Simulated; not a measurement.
hcp Sc, treated with LC-ωPBE (PAW).

Input file:

Input:
```yaml
crystal:
  lattice:
    - [1.6603682959, -2.8758422477, 0.0]
    - [1.6603682959, 2.8758422477, 0.0]
    - [0.0, 0.0, 5.1566944767]
  atoms:
    - { symbol: Sc, position: [0.3333333333, 0.6666666667, 0.25] }
    - { symbol: Sc, position: [0.6666666667, 0.3333333333, 0.75] }
basis:
  ecutwfc: 460
  ecutrho_ratio: 4
  xc_grid: 2
kpoints:
  mp_grid: { grid: [9, 9, 6] }
hamiltonian:
  xc: lc_wpbe
  dispersion: none
  pseudopotentials: { kind: paw }
scf:
  occupations: { method: fermi_dirac, width: 0.05 }
output:
  forces: true
  stress: true
  eigenvalues: true
relax:
  f_tol: 0.01
  escape_saddle: false
  max_steps: 80
  cell: { stress_tol: 0.05, fix: [volume] }
```

From the output:

```
Relaxation: its limit of steps is 80 (relax.max_steps)
Crystal: 2 atoms, lattice volume = 49.246 Å³
Basis set: ecut = 460 eV, 1093 PW (Γ), exchange–correlation on 48×48×80 points (8 copies of the dense FFT grid, shifted against one another)
Bands: 15, of which v1, the nominal top of the filled ones, is band 11 counted from 1 (10 counted from 0)
Symmetry: 24 space group operations
Space group: P63/mmc (ITA 194), of the structure as read, at distance tolerance 3.7e-5 Å
k-points: 48 of 486
SCF iter   1: F=—  HF=-4271.636101 eV  |F-HF|=—  |Δ(HF+E_count)|=         —  Δρ=2.08e-3  dr2=1.97e-3
SCF iter   2: F=—  HF=-4271.636575 eV  |F-HF|=—  |Δ(HF+E_count)|=   4.74e-4  Δρ=1.28e-3  dr2=8.52e-4
  ...
SCF 1 converged in 7 iterations: F = -4271.636580 eV  dr2 = 3.59e-12
Crystal: 2 atoms, lattice volume = 49.246 Å³
Initial density: handed on by an earlier stage of this run
  ...
Crystal: 2 atoms, lattice volume = 49.246 Å³
Crystal: 2 atoms, lattice volume = 49.246 Å³
SCF 19 converged in 6 iterations: F = -4272.090951 eV  dr2 = 2.66e-12
Crystal: 2 atoms, lattice volume = 49.246 Å³
SCF 20 converged in 3 iterations: F = -4272.090951 eV  dr2 = 1.33e-11
Crystal: 2 atoms, lattice volume = 49.246 Å³
Crystal: 2 atoms, lattice volume = 49.246 Å³
Crystal: 2 atoms, lattice volume = 49.246 Å³
SCF 23 converged in 6 iterations: F = -4272.091045 eV  dr2 = 4.94e-13
Crystal: 2 atoms, lattice volume = 49.246 Å³
Basis set: ecut = 460 eV, 1103 PW (Γ), exchange–correlation on 48×48×72 points (8 copies of the dense FFT grid, shifted against one another)
SCF 24 converged in 3 iterations: F = -4272.091043 eV  dr2 = 5.92e-12
Crystal: 2 atoms, lattice volume = 49.246 Å³
SCF iter   1: F=—  HF=-4272.091043 eV  |F-HF|=—  |Δ(HF+E_count)|=         —  Δρ=7.69e-8  dr2=2.37e-12
SCF iter   2: F=-4272.091043 eV  HF=-4272.091043 eV  |F-HF|=6.37e-12  |Δ(HF+E_count)|=  3.37e-11  Δρ=3.16e-8  dr2=1.96e-12
SCF 25 converged in 2 iterations: F = -4272.091043 eV  dr2 = 1.96e-12
Free energy (F): -4272.091043 eV
Internal energy: -4272.089917 eV  (E = F + TS)
E sigma→0 (E₀):  -4272.090480 eV
Fermi energy:    8.783062 eV
--- Forces (eV/Å), atoms counted from 1 ---
  atom   1  Sc    -0.00000000    -0.00000000     0.00000000
  atom   2  Sc     0.00000000     0.00000000     0.00000000
--- Stress (GPa, compression-positive) ---
        1.195719       0.000000       0.000000
        0.000000       1.195719       0.000000
        0.000000       0.000000       1.195345
  P = ⅓ Tr σ = 1.1956 GPa (11.956 kbar)
```

The cell is one volume of an energy–volume scan, off the minimum.

The PAW data were made under PBE. SCF 1 is a warm-up under PBE, so the drop in energy after it is mostly the change of functional, not relaxation. LC-ωPBE's unscreened long-range exact exchange is ill suited to metals such as Sc.

Note: the run warned that the count of filled bands differs between k points.

It cost roughly 8 core-minutes of CPU time.
